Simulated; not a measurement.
# Smallest direct gap on the k points sampled of CsCl-type CsI at several levels of theory

No measured gap is used here.

| level (code) | value (eV) |
|---|---|
| LDA+SOC | 3.28 |
| BLYP | 4.04 |
| PBE+SOC | … |
| PBEsol+SOC | 3.47 |
| RPBE | 4.26 |
| r²SCAN+SOC | … |
| B3LYP (VWN-RPA form) | … |
| HSE06+SOC | … |
| PBE0 | 5.66 |
| r²SCAN0 | 6.07 |
| G0W0@LDA | 5.80 ± 0.003 |
| G0W0@PBE | 5.96 ± 0.005 |

Task: Fill in the missing entries.

Result: 
- PBE+SOC, value (eV): 3.64
- r²SCAN+SOC, value (eV): 4.38
- B3LYP (VWN-RPA form), value (eV): 5.37
- HSE06+SOC, value (eV): 4.62

Computed values are for a static lattice. Spin–orbit coupling is included only where a level's name says +SOC; with heavier elements it mostly lowers gaps and can invert bands.  The ± on the G0W0 values is only the spread of the extrapolation to the complete basis; it leaves out the k mesh and other errors, which can be much larger. Values are at the measured cell. Cutoffs and k meshes differ between the levels. The program's density-functional and Hartree–Fock values are scalar-relativistic unless marked +SOC, with PAW data made under PBE.
